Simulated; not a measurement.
Pulling on the O1–O2 bond in H2O2 (SMILES OO) (multiplicity 1 held, fragments rigid). Energies count from the point at 1.450 Å.
Geometry at that point (charge 0, multiplicity 1):
```xyz
4

O     -0.616    -0.058     0.383
O      0.616    -0.054    -0.384
H     -1.193     0.449    -0.206
H      1.192     0.448     0.210
```

R- and RO- levels are restricted; in cc, def2 and unpolarised 6-31G sets they are followed outwards from rest. Active spaces are followed from a long bond inwards. Curves can end on different states.

Frozen-core correlation.

The values were computed with an electronic-structure code (Gaussian basis) for Hartree–Fock, density functionals and correlated methods. Each number belongs to the level named beside it.

R-PBE/cc-pVTZ gives 4.523 eV for the energy at R = 4.641 Å.

Where do these levels fall relative to PBE: R-r2SCAN/cc-pVTZ, R-B3LYP/cc-pVTZ, R-wB97X-V/cc-pVTZ, R-CCSD(T)/cc-pVTZ, SC-NEVPT2 on CASSCF(6,4)/cc-pVTZ, FIC-MRCISD+Q on CASSCF(6,4)/cc-pVTZ.

R-r2SCAN/cc-pVTZ 0.405; R-B3LYP/cc-pVTZ 0.787; R-wB97X-V/cc-pVTZ 2.597; R-CCSD(T)/cc-pVTZ -3.276; SC-NEVPT2 on CASSCF(6,4)/cc-pVTZ -2.004; FIC-MRCISD+Q on CASSCF(6,4)/cc-pVTZ -2.356 eV. 3 of 6 lie above PBE; the widest gap is to R-CCSD(T)/cc-pVTZ. With the bond this far stretched, restricted CCSD(T) has turned over and lies well below both multireference levels, which is a failure of the method and not the bond's true energy.

Doubts at one or more of the structures used: a restricted determinant that unrestricted orbitals would lower (R-PBE/cc-pVTZ, R-r2SCAN/cc-pVTZ, R-B3LYP/cc-pVTZ, R-wB97X-V/cc-pVTZ, R-CCSD(T)/cc-pVTZ); other coupled-cluster roots lie near (R-CCSD(T)/cc-pVTZ); active orbitals that take no part (SC-NEVPT2 on CASSCF(6,4)/cc-pVTZ, FIC-MRCISD+Q on CASSCF(6,4)/cc-pVTZ).

The program is an electronic-structure code.
